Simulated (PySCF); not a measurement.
Several molecules and their computed UV-vis stick spectra, shuffled. Method used: PySCF 2.14.0, density-fitted response routines, TDDFT CAM-B3LYP/def2-SVPD, vertical, gas phase, core orbitals frozen in the response. Geometries: GFN2-xTB; one conformer of each isolated species. Triplets are in the Tamm–Dancoff approximation.

A. `C=CC[Si@H](O)C#CC`
B. `CCc1coc([SiH3])c1`
C. `C=CCc1ccoc1`
D. `CC/C=C\C#CC=O`
E. `COC1=CC=CC=C1`

Lowest singlet levels (six at most, fewer where fewer were computed) with oscillator strengths:

1. 3.80 eV (f 0.000); 4.45 eV (f 0.000); 4.75 eV (f 0.508); 6.28 eV (f 0.001); 6.94 eV (f 0.129); 7.10 eV (f 0.018); T1 2.96 eV
2. 5.26 eV (f 0.031); 6.00 eV (f 0.081); 6.48 eV (f 0.005); 6.93 eV (f 0.021); 7.02 eV (f 0.684); 7.07 eV (f 0.004); T1 4.08 eV
3. 6.13 eV (f 0.122); 6.50 eV (f 0.017); 6.80 eV (f 0.002); 6.96 eV (f 0.190); 7.11 eV (f 0.016); 7.31 eV (f 0.235); T1 4.03 eV
4. 5.95 eV (f 0.004); 6.28 eV (f 0.003); 6.38 eV (f 0.002); 6.73 eV (f 0.023); 6.76 eV (f 0.338); 7.13 eV (f 0.022); T1 4.34 eV
5. 5.79 eV (f 0.279); 6.29 eV (f 0.003); 6.66 eV (f 0.002); 6.84 eV (f 0.050); 7.04 eV (f 0.003); 7.20 eV (f 0.016); T1 3.79 eV

Question: Match each spectrum to its molecule.

Answer: 1 = D, 2 = E, 3 = C, 4 = A, 5 = B.
- A: S1 at 5.95 eV, HOMO-2→LUMO (22%), HOMO→LUMO (19%), HOMO-1→LUMO (11%); Löwdin shares by element: HOMO carbon 65% or more, silicon 8% (atoms not listed hold the other 27%); LUMO carbon 23% or more, silicon 20%, oxygen 11% (atoms not listed hold the other 46%); HOMO -8.44 and LUMO 0.93 eV.
- B: S1 at 5.79 eV, HOMO→LUMO (96%); Löwdin shares by element: HOMO carbon 78% or more (atoms not listed hold the other 22%); LUMO carbon 48% or more, oxygen 14% (atoms not listed hold the other 38%); HOMO -7.77 and LUMO 0.88 eV.
- C: S1 at 6.13 eV, HOMO→LUMO (86%); Löwdin shares by element: HOMO carbon 82% or more (atoms not listed hold the other 18%); LUMO carbon 42% or more, oxygen 11% (atoms not listed hold the other 47%); HOMO -7.87 and LUMO 1.06 eV.
- D: S1 at 3.80 eV, HOMO-1→LUMO (85%), HOMO-1→LUMO+2 (9%); Löwdin shares by element: HOMO carbon 77% or more (atoms not listed hold the other 23%); LUMO carbon 50% or more, oxygen 18% (atoms not listed hold the other 32%); HOMO -8.64 and LUMO -1.27 eV.
- E: S1 at 5.26 eV, HOMO→LUMO (76%), HOMO-1→LUMO+1 (19%); Löwdin shares by element: HOMO carbon 46% or more, oxygen 21% (atoms not listed hold the other 33%); LUMO carbon 71% or more (atoms not listed hold the other 29%); HOMO -7.68 and LUMO 0.87 eV; point group Cs.

Run times: 5 timed runs behind this (TDDFT CAM-B3LYP/def2-SVPD; inputs of 16 to 18 atoms) took 38 to 88 s of wall time each (median 73 s), on one thread of Arm Neoverse N1 or Arm Neoverse V2 (where recorded). Some hosts were shared with other jobs.
